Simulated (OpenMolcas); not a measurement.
**One shape, several levels: [CH3]− (SMILES [CH3-])**

Aim: a comparison of 6 runs (HF/STO-3G, UHF/STO-3G, PBE/STO-3G, SVWN5/STO-3G, UPBE/STO-3G, MP2/STO-3G) of [CH3]−. 

Program for the calculation: OpenMolcas 26.06.

1 further run of the same task is left out (set aside as unsound or not needed).

## (1) The molecule

[CH3]−: 4 atoms, total charge -1, spin state singlet. As SMILES, `[CH3-]`. The C1–H2 distance was set to 1.433 Å, away from the relaxed value.

Bond lengths: C1–H3 1.147 Å, C1–H4 1.146 Å. Angles: H3–C1–H4 101.8°. A long bond or contact: C1–H2 1.433 Å.

## (2) A single-point energy at HF/STO-3G (run 1)

File coord.xyz:

```xyz
4

C     -0.242668    -0.448661     0.254787
H      0.142150     0.916260     0.459990
H     -0.863138    -0.375481    -0.706793
H      0.732752    -0.911121    -0.131123
```

File calc.input:

```
* CH3 Hartree-Fock

&GATEWAY
 BASLIB=$CurrDir
 COORD=coord.xyz
 BASIS=STO-3G
 GROUP=NoSym

&SEWARD

&SCF
 CHARGE=-1
 THRESHOLDS=1e-10 1e-07 1e-07 1e-05
 PRORBITALS=1 1
```

The basis set STO-3G is read from a file made from the Basis Set Exchange's data (not shown).

Started as:

```bash
export MOLCAS_MEM=1860
pymolcas calc.input > calc.log
```

Output:

```text
--- Start Module: gateway ---
[...]
--- Stop Module: gateway /rc=_RC_ALL_IS_WELL_ ---
--- Start Module: seward ---
[...]
      Basis functions            8
--- Stop Module: seward /rc=_RC_ALL_IS_WELL_ ---
--- Start Module: scf ---
[...]
       Convergence after  13 Iterations
[...]
::    Total SCF energy                                -38.7909662208
[...]
      Total spin, S                                     0.0000000000
[...]
      Total electronic charge=   10.000000
      Total            charge=   -1.000000
[...]
      Dipole Moment (debye):
      Origin of the operator (angstrom)=   -0.1930   -0.3832    0.1782
                   X=  2.1339E-01               Y= -4.4780E-01               Z= -1.0083E+00           Total=  1.1237E+00
      Center of Charge (angstrom)
[...]
--- Stop Module: scf /rc=_RC_ALL_IS_WELL_ ---
[...]
```

It took 1.6 s on 1 thread of Arm Neoverse V1, shared host; peak memory 0.37 GiB.

## (3) The energy at UHF/STO-3G (run 2)

coord.xyz is that of step 2.

File calc.input:

```
* CH3 Hartree-Fock
>>> EXPORT MOLCAS_PRINT=2

&GATEWAY
 BASLIB = $CurrDir
 COORD = coord.xyz
 BASIS = STO-3G
 GROUP = NoSym

&SEWARD

&SCF
 UHF
 CHARGE = -1
 THRESHOLDS = 1e-10 1e-07 1e-07 1e-05
 SCRAMBLE = 0.25
 PRORBITALS = 1 1
```

The basis set STO-3G is read from a file made from the Basis Set Exchange's data (not shown).

Started as:

```bash
export MOLCAS_MEM=1860
pymolcas calc.input > calc.log
```

Output:

```text
--- Start Module: gateway ---
[...]
--- Stop Module: gateway /rc=_RC_ALL_IS_WELL_ ---
--- Start Module: seward ---
[...]
      Basis functions            8
--- Stop Module: seward /rc=_RC_ALL_IS_WELL_ ---
--- Start Module: scf ---
[...]
       Convergence after  18 Iterations
[...]
::    Total SCF energy                                -38.7909662208
[...]
      Total spin, S                                    -0.0000000000
[...]
      Total electronic charge=   10.000000
      Total            charge=   -1.000000
[...]
      Dipole Moment (debye):
      Origin of the operator (angstrom)=   -0.1930   -0.3832    0.1782
                   X=  2.1339E-01               Y= -4.4780E-01               Z= -1.0083E+00           Total=  1.1237E+00
      Center of Charge (angstrom)
[...]
--- Stop Module: scf /rc=_RC_ALL_IS_WELL_ ---
[...]
```

Wall time 1.8 s (1 thread of Arm Neoverse V1, shared host); peak memory 0.37 GiB.

Run 3 isn't shown in full; the table further down has it.

## (4) The energy at SVWN5/STO-3G (run 4)

coord.xyz is that of step 3.

File calc.inp:

```
* CH3 Kohn-Sham DFT

&GATEWAY
  BasLib=$CurrDir
  Coord=coord.xyz
  Basis=STO-3G
  Group=NoSym

&SEWARD
  GridInput
  Grid=UltraFine
  End of Grid

&SCF
  Charge=-1
  KSDFT=SVWN5
  Thresholds=1e-10 1e-07 1e-07 1e-05
  PrOrbitals=1 1
```

The basis set STO-3G is read from a file made from the Basis Set Exchange's data (not shown).

Started as:

```bash
export MOLCAS_MEM=1860
pymolcas calc.inp > calc.log
```

Output:

```text
--- Start Module: gateway ---
[...]
--- Stop Module: gateway /rc=_RC_ALL_IS_WELL_ ---
--- Start Module: seward ---
[...]
      Basis functions            8
--- Stop Module: seward /rc=_RC_ALL_IS_WELL_ ---
--- Start Module: scf ---
[...]
       Convergence after  13 Iterations
[...]
::    Total KS-DFT energy                             -38.6882262945
[...]
      Total spin, S                                     0.0000000000
[...]
      Total electronic charge=   10.000000
      Total            charge=   -1.000000
[...]
      Dipole Moment (debye):
      Origin of the operator (angstrom)=   -0.1930   -0.3832    0.1782
                   X=  3.5899E-01               Y= -1.6391E-01               Z= -1.1474E+00           Total=  1.2134E+00
      Center of Charge (angstrom)
[...]
--- Stop Module: scf /rc=_RC_ALL_IS_WELL_ ---
[...]
```

It took 3.6 s on 1 thread of Arm Neoverse V1, shared host; peak memory 0.37 GiB.

Run 5 isn't shown in full; the table further down has it.

## (5) The energy at MP2/STO-3G (run 6)

coord.xyz is that of step 4.

File calc.input:

```
>>> EXPORT MOLCAS_PRINT=2
&GATEWAY
BasLib
$CurrDir
Coord
coord.xyz
Basis
STO-3G
Group
NoSym
&SEWARD
&SCF
Charge
-1
Thresholds
1e-10 1e-07 1e-07 1e-05
PrOrbitals
1 1
&MBPT2
Frozen
1
```

The basis set STO-3G is read from a file made from the Basis Set Exchange's data (not shown).

Started as:

```bash
export MOLCAS_MEM=1860
pymolcas calc.input > calc.log
```

Output:

```text
--- Start Module: gateway ---
[...]
--- Stop Module: gateway /rc=_RC_ALL_IS_WELL_ ---
[...]
      Basis functions            8
[...]
--- Start Module: scf ---
[...]
       Convergence after  13 Iterations
[...]
::    Total SCF energy                                -38.7909662208
[...]
      Total spin, S                                     0.0000000000
[...]
      Total electronic charge=   10.000000
      Total            charge=   -1.000000
[...]
      Dipole Moment (debye):
      Origin of the operator (angstrom)=   -0.1930   -0.3832    0.1782
                   X=  2.1339E-01               Y= -4.4780E-01               Z= -1.0083E+00           Total=  1.1237E+00
      Center of Charge (angstrom)
[...]
--- Stop Module: scf /rc=_RC_ALL_IS_WELL_ ---
--- Start Module: mbpt2 ---
[...]
WARNING!
Default frozen orbitals as non valence orbitals is overwritten by user input.
Default values:   1
[...]
       Reference weight ( Cref**2 )         =        0.97590
::    Total MBPT2 energy                              -38.8431669834
[...]
      Total MBPT2 calculations                           0.04      0.04
--- Stop Module: mbpt2 /rc=_RC_ALL_IS_WELL_ ---
[...]
```

Wall time 1.7 s (1 thread of Arm Neoverse V1, shared host); peak memory 0.37 GiB.

## (6) The series

```tsv
run	level	scramble	integration grid	energy (Eh)	HOMO energy (eV)	LUMO energy (eV)	HOMO–LUMO gap (eV)	wall time
1	HF/STO-3G	–	–	-38.790966	3.72	23.42	19.69	1.6 s
2	UHF/STO-3G	0.25	–	-38.790966	3.72	23.42	19.69	1.8 s
3	PBE/STO-3G	–	UltraFine	-39.047579	10.37	16.32	5.95	3.6 s
4	SVWN5/STO-3G	–	UltraFine	-38.688226	10.76	16.53	5.77	3.6 s
5	UPBE/STO-3G	0.25	UltraFine	-39.047579	10.37	16.32	5.95	5.4 s
6	MP2/STO-3G	–	–	-38.843167	3.72	23.42	19.69	1.7 s
```

## (7) Results

| quantity | value |
| --- | --- |
| run 6: total energy | -38.84317 Eh |
| run 6: HOMO energy (Hartree–Fock orbitals) | 3.72 eV |
| run 6: LUMO energy (Hartree–Fock orbitals) | 23.42 eV |
| run 6: HOMO–LUMO gap (to an unbound level, set by the basis) | 19.69 eV |
| run 6: correlation energy (1 core orbital frozen) | -52.2 mEh |

In words: Over runs 1, 2, 3, 4, 5 the HOMO–LUMO gap runs from 5.77 eV (SVWN5/STO-3G) to 19.69 eV (HF/STO-3G). Exact exchange widens orbital gaps. The empty levels of an anion lie above zero and hang on the basis. Totals of different functionals can't be ranked against each other. In runs 1, 2, 3, 4, 5, 6 the HOMO lies above zero, so the outermost electron may be held by the basis alone. In runs 1, 2, 3, 4, 5, 6 the basis is minimal, so the values are rough. All runs together took 18 s, the longest 5.4 s.
